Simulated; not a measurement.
# Scan of [Cl···H···Br], doublet

Starting geometry:

```yaml
atoms:
  - { symbol: Cl, position_ang: [0.0000, 0.0000, -1.4786] }
  - { symbol: H, position_ang: [0.0000, 0.0000, -0.1998] }
  - { symbol: Br, position_ang: [0.0000, 0.0000, 1.6784] }
```

From there H2 is moved from one fragment to the other while all else, the fragments' distance too, stays fixed; atoms are numbered as listed. Energies are in kcal/mol, counted from the starting geometry at the same level.

Basis cc-pVDZ. Correlated methods freeze the noble-gas cores and the filled d shells of p-block atoms. Prefix R: restricted or restricted open-shell reference; prefix U: unrestricted. Active spaces: valence = (15e, 9o) chosen from the atoms' valence shells. No spin–orbit coupling is included, and no scalar relativity.

Coupled cluster chose its determinant by trial CCSD, here up to 0.04 eV above the lowest Hartree–Fock solution of its kind, and MP2 stands on that determinant too. Runs in a small pair space aren't shown, since their orbitals change along the scan. A value is left out where its run failed or describes another state than the reference as far as symmetry and spin tell, or, spin-broken singlets apart, can't be checked.

Full CI isn't at hand for all of this; UCCSDT(Q) serves as the reference, and is uncertain by about the last step of the cluster series. The frozen core follows each run's orbitals, which can shift R against U totals by a few meV for light atoms and by up to 0.1 eV past Ca.

| distance Cl1-H2 (Å) | UCCSDT(Q) | error RMP2 | error UCCSD(T) | error UCCSDT | error RCCSDT(Q) | error CASSCF (valence space) | error NEVPT2 (valence space) |
| --- | --- | --- | --- | --- | --- | --- | --- |
| 1.189 | 4.0 | -0.4 | 0.0 | 0.0 | 0.0 | – | – |
| 1.279 | 0.0 | 0.0 | 0.0 | 0.0 | 0.0 | 0.0 | 0.0 |
| 1.329 | 0.4 | 0.3 | 0.0 | 0.0 | 0.0 | 0.3 | 0.0 |
| 1.378 | 1.8 | 0.5 | 0.1 | 0.0 | 0.0 | 0.7 | -0.1 |
| 1.428 | 3.6 | 0.8 | 0.1 | 0.0 | 0.0 | 1.0 | -0.1 |
| 1.478 | 5.4 | 0.6 | 0.2 | 0.1 | 0.0 | 1.3 | -0.2 |
| 1.528 | 6.9 | -0.2 | 0.2 | 0.1 | 0.0 | 1.3 | -0.2 |
| 1.577 | 7.7 | 0.7 | 0.2 | 0.1 | 0.0 | 1.2 | -0.1 |
| 1.627 | 8.1 | 1.5 | 0.1 | 0.0 | 0.0 | 1.0 | 0.1 |

Errors are those of relative energies. In total energy the starting point itself misses UCCSDT(Q) by: RMP2 21.3, UCCSD(T) 0.6, UCCSDT 0.3, RCCSDT(Q) 0.0, CASSCF (valence space) 167.7, NEVPT2 (valence space) 36.9 kcal/mol.

Spread of the error over the points with a reference, to 1.627 Å (largest less smallest): RCCSDT(Q) 0.0, UCCSDT 0.1, UCCSD(T) 0.2, NEVPT2 (valence space) 0.2 (8 of 9 points), CASSCF (valence space) 1.3 (8 of 9 points), RMP2 1.8 kcal/mol.

Cost: 174 timed runs behind this (inputs of 3 atoms; 8 unconverged or failed) lasted 1.5 to 48 s of wall time each (median 8.5 s), on one thread of Arm Neoverse V1. For example: CCSD(T)/cc-pVDZ (18 runs), 7 to 23 s each; CCSDT(Q)/cc-pVDZ (18 runs), 21 to 31 s each. Launch command: `dft run in.yaml --threads 1 --pin off --events-out ev --progress --plain --max-ram 2393MiB`. Each time covers all that its run computed. The hosts were shared, so the times are rough. The program was a development build.
